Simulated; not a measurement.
# One shape, several levels: doublet [C3H6S2]+

Wanted: a comparison of 6 runs (UB3LYP/6-31G*, U-revPBE/def2-SVP, UB3LYP/def2-SVP, UPBE0/def2-SVP, UMP2/def2-SVP, UCCSD/def2-SVP) of doublet [C3H6S2]+. 

Program for the calculation: unnamed code.

36 further runs of the same task are left out: 36 set aside as unsound or not needed. Runs told in other sessions of the task aren't counted.

## Step 1: The structure to begin with

[C3H6S2]+: 11 atoms, total charge +1, spin state doublet. SMILES of the parent species: `C1CSCS1`. The coordinates come from a PBE0-D4/def2-TZVP relaxation. This is one conformer, not always the lowest. That shape belongs to the parent species and isn't relaxed for this state.

Bond lengths: C1–C2 1.513 Å, C2–S3 1.813 Å, S3–C4 1.822 Å, C1–S5 1.801 Å, C4–S5 1.798 Å, C1–H6 1.092 Å, C1–H7 1.092 Å, C2–H8 1.093 Å, C2–H9 1.091 Å, C4–H10 1.090 Å, C4–H11 1.091 Å. Some angles: C1–C2–S3 108.3°, C2–C1–S5 107.1°, C2–S3–C4 97.3°, S3–C4–S5 109.6°, C1–S5–C4 93.9°, C1–C2–H8 111.4°, C1–C2–H9 110.7°, S3–C2–H8 107.4°, S3–C2–H9 109.8°, C2–C1–H6 111.7°.

## Step 2: A single-point energy at UB3LYP/6-31G(d) (Cartesian functions) (run 1)

Input file input.yaml:

```yaml
crystal:
  periodic: [false, false, false]
  atoms:
    - {symbol: C, position_ang: [-0.884140, 0.667400, 0.338740]}
    - {symbol: C, position_ang: [-0.052770, -0.244590, 1.214210]}
    - {symbol: S, position_ang: [0.856960, -1.389600, 0.143020]}
    - {symbol: C, position_ang: [0.834790, -0.363800, -1.362210]}
    - {symbol: S, position_ang: [0.194950, 1.270030, -0.970780]}
    - {symbol: H, position_ang: [-1.248450, 1.536470, 0.891130]}
    - {symbol: H, position_ang: [-1.738290, 0.135820, -0.086800]}
    - {symbol: H, position_ang: [-0.681680, -0.845980, 1.875110]}
    - {symbol: H, position_ang: [0.648260, 0.334130, 1.817040]}
    - {symbol: H, position_ang: [1.849710, -0.244340, -1.742040]}
    - {symbol: H, position_ang: [0.220690, -0.855530, -2.117420]}
basis:
  gaussian:
    orbitals: "6-31G*"
hamiltonian:
  xc: {name: B3LYP}
magnetization:
  spin_polarized: true
  initial_magnetization: 1
accuracy: high
total_charge: 1
output: {orbitals: {seedname: orbitals}}
```

Command:

```bash
dft run input.yaml --threads 1 --pin off --max-ram 3480MiB --events-out events.jsonl --progress --plain --runs-dir runs
```

The log of the run:

```text
Warning: RAYON_NUM_THREADS=1 ignored (pool sized by the plan → 1); use --threads N
Functional definition: B3LYP
  name "B3LYP"
  parameter a0 = 0.2
  parameter ax = 0.72
  parameter ac = 0.81
  exchange = (1 - a0 - ax)*slater_x + ax*b88_x + a0*exact_x
  correlation = (1 - ac)*vwn_rpa_c + ac*lyp_c
2243 factors; integrals over basis functions are off by at most 4.0e-9 eV
mean field evaluation 1: about -24859.8859 eV, gradient 4.8e1 eV
mean field evaluation 2: about -24842.2469 eV, gradient 7.2e1 eV
mean field evaluation 4: about -24867.8370 eV, gradient 2.0e1 eV
mean field evaluation 8: about -24870.8730 eV, gradient 1.1e0 eV
mean field evaluation 16: about -24871.0772 eV, gradient 3.7e-3 eV
mean field evaluation 32: about -24870.3704 eV, gradient 7.5e0 eV
mean field -24871.07718167 eV, -913.9952282046 hartree, gradient 8.7e-8 eV, S^2 0.753029; 3 other end points of the search recorded, 0 dependent functions left out
reference -24871.07721783 eV, -913.9952295337 hartree; 28, 27 occupied and 67, 68 virtual orbitals, 2243 factors
Total energy: -24871.07721783 eV, -913.9952295337 hartree
```

It took 45 s on 1 thread of Arm Neoverse V1, shared host; peak memory 0.54 GiB.

## Step 3: A single-point energy at U-revPBE/def2-SVP (run 2)

Edit input.yaml of step 2 so:

```diff
@@ -16,5 +16,4 @@
   gaussian:
-    orbitals: "6-31G*"
-hamiltonian:
-  xc: {name: B3LYP}
+    orbitals: def2-SVP
+total_charge: 1
 magnetization:
@@ -22,4 +21,5 @@
   initial_magnetization: 1
+hamiltonian:
+  xc: {name: revPBE}
 accuracy: high
-total_charge: 1
 output: {orbitals: {seedname: orbitals}}
```

Command:

```bash
dft run input.yaml --threads 1 --pin off --max-ram 3480MiB --events-out events.jsonl --progress --plain --runs-dir runs
```

The log of the run:

```text
Warning: RAYON_NUM_THREADS=1 ignored (pool sized by the plan → 1); use --threads N
Functional definition: revPBE
  name "revPBE"
  parameter kappa = 1.245
  parameter beta = 0.06672455060314922
  exchange = pbe_x(kappa = kappa, mu = beta*pi^2/3)
  correlation = pbe_c(beta = beta)
2573 factors; integrals over basis functions are off by at most 4.0e-9 eV
mean field evaluation 1: about -24838.3163 eV, gradient 6.1e1 eV
mean field evaluation 2: about -24781.6865 eV, gradient 1.1e2 eV
mean field evaluation 4: about -24852.2994 eV, gradient 2.7e1 eV
mean field evaluation 8: about -24857.0525 eV, gradient 5.3e0 eV
mean field evaluation 16: about -24857.2930 eV, gradient 3.9e-3 eV
mean field -24857.29304840 eV, -913.4886706503 hartree, gradient 6.9e-8 eV, S^2 0.751530; 1 other end points of the search recorded, 0 dependent functions left out
reference -24857.29305236 eV, -913.4886707959 hartree; 28, 27 occupied and 80, 81 virtual orbitals, 2573 factors
Total energy: -24857.29305236 eV, -913.4886707959 hartree
```

Wall time 31 s (1 thread of Arm Neoverse V1, shared host); peak memory 0.41 GiB.

## Step 4: The energy at UB3LYP/def2-SVP (run 3)

Input file input.yaml:

```yaml
crystal:
  periodic: [false, false, false]
  atoms:
    - symbol: C
      position_ang: [-0.884140, 0.667400, 0.338740]
    - symbol: C
      position_ang: [-0.052770, -0.244590, 1.214210]
    - symbol: S
      position_ang: [0.856960, -1.389600, 0.143020]
    - symbol: C
      position_ang: [0.834790, -0.363800, -1.362210]
    - symbol: S
      position_ang: [0.194950, 1.270030, -0.970780]
    - symbol: H
      position_ang: [-1.248450, 1.536470, 0.891130]
    - symbol: H
      position_ang: [-1.738290, 0.135820, -0.086800]
    - symbol: H
      position_ang: [-0.681680, -0.845980, 1.875110]
    - symbol: H
      position_ang: [0.648260, 0.334130, 1.817040]
    - symbol: H
      position_ang: [1.849710, -0.244340, -1.742040]
    - symbol: H
      position_ang: [0.220690, -0.855530, -2.117420]
basis:
  gaussian: {orbitals: def2-SVP}
total_charge: 1
magnetization: {spin_polarized: true, initial_magnetization: 1}
hamiltonian: {xc: {name: B3LYP}}
accuracy: high
output: {orbitals: {seedname: orbitals}}
```

Command:

```bash
dft run input.yaml --threads 1 --pin off --max-ram 3480MiB --events-out events.jsonl --progress --plain --runs-dir runs
```

The log of the run (excerpt; [...] marks lines left out):

```text
Warning: RAYON_NUM_THREADS=1 ignored (pool sized by the plan → 1); use --threads N
[... 7 set-up lines as earlier in the session ...]
2573 factors; integrals over basis functions are off by at most 4.0e-9 eV
mean field evaluation 1: about -24848.6472 eV, gradient 5.2e1 eV
mean field evaluation 2: about -24822.2162 eV, gradient 8.4e1 eV
mean field evaluation 4: about -24858.6086 eV, gradient 2.3e1 eV
mean field evaluation 8: about -24862.4747 eV, gradient 2.3e0 eV
mean field evaluation 16: about -24862.7566 eV, gradient 5.8e-3 eV
mean field evaluation 32: about -24862.7566 eV, gradient 7.6e-8 eV
mean field -24862.75658631 eV, -913.6894519651 hartree, gradient 7.6e-8 eV, S^2 0.752720; 3 other end points of the search recorded, 0 dependent functions left out
reference -24862.75662578 eV, -913.6894534155 hartree; 28, 27 occupied and 80, 81 virtual orbitals, 2573 factors
Total energy: -24862.75662578 eV, -913.6894534155 hartree
```

Run time: 47 s. Hardware: 1 thread of Arm Neoverse V1, shared host; peak memory 0.62 GiB.

Runs 4 to 5 aren't shown in full; the table further down has their settings and results.

## Step 5: The energy at UCCSD/def2-SVP (run 6)

Input file run.yaml:

```yaml
crystal:
  periodic: [false, false, false]
  atoms:
    - symbol: C
      position_ang: [-0.884140, 0.667400, 0.338740]
    - symbol: C
      position_ang: [-0.052770, -0.244590, 1.214210]
    - symbol: S
      position_ang: [0.856960, -1.389600, 0.143020]
    - symbol: C
      position_ang: [0.834790, -0.363800, -1.362210]
    - symbol: S
      position_ang: [0.194950, 1.270030, -0.970780]
    - symbol: H
      position_ang: [-1.248450, 1.536470, 0.891130]
    - symbol: H
      position_ang: [-1.738290, 0.135820, -0.086800]
    - symbol: H
      position_ang: [-0.681680, -0.845980, 1.875110]
    - symbol: H
      position_ang: [0.648260, 0.334130, 1.817040]
    - symbol: H
      position_ang: [1.849710, -0.244340, -1.742040]
    - symbol: H
      position_ang: [0.220690, -0.855530, -2.117420]
basis:
  gaussian:
    orbitals: def2-SVP
scf:
  omitted_lower_state_checks: [cluster_reference, increment]
correlation:
  method: ccsd
  frozen_orbitals: {C: 1, H: 0, S: 5}
magnetization:
  spin_polarized: true
  initial_magnetization: 1
accuracy: high
total_charge: 1
```

Command:

```bash
dft run run.yaml --threads 1 --pin off --max-ram 3480MiB --events-out events.jsonl --progress --plain --runs-dir runs
```

The log of the run:

```text
Warning: RAYON_NUM_THREADS=1 ignored (pool sized by the plan → 1); use --threads N
[... 12 lines left out ...]
13 core orbitals not correlated: weight in the atoms' cores, before any rotation towards them, 1.000 or more for the frozen orbitals, at most 0.000 for the correlated occupied ones
[... 33 lines left out ...]
Total energy: -24823.08332246 eV, -912.2314864101 hartree
Checks for a lower state left out: cluster_reference, increment
```

Wall time 3.4 min (1 thread of Arm Neoverse V1, shared host); peak memory 1.8 GiB.

## Step 6: All runs side by side

```
run                                level  Cartesian functions  frozen core orbitals  energy (Eh)  HOMO energy (eV)  LUMO energy (eV)   ⟨S²⟩  wall time
  1  UB3LYP/6-31G* (Cartesian functions)                  yes                     –  -913.995230            -11.86            -10.70  0.753       45 s
  2                    U-revPBE/def2-SVP                   no                     –  -913.488671            -11.32            -11.14  0.752       31 s
  3                      UB3LYP/def2-SVP                   no                     –  -913.689453            -11.94            -10.76  0.753       47 s
  4                       UPBE0/def2-SVP                   no                     –  -913.239675            -12.11            -10.66  0.753       34 s
  5                        UMP2/def2-SVP                   no                    13  -912.170636                 –                 –  0.763       17 s
  6                       UCCSD/def2-SVP                   no                    13  -912.231486                 –                 –  0.763    3.4 min
```

## Step 7: Summary of results

```
                                           quantity          value
                                run 6: total energy  -912.23149 Eh
run 6: correlation energy (13 core orbitals frozen)     -713.2 mEh
           run 6: ⟨S²⟩ of the reference determinant          0.763
                               run 6: T1 diagnostic          0.019
```

In words: Totals of different functionals can't be ranked against each other. All runs together took 6.3 min, the longest 3.4 min.
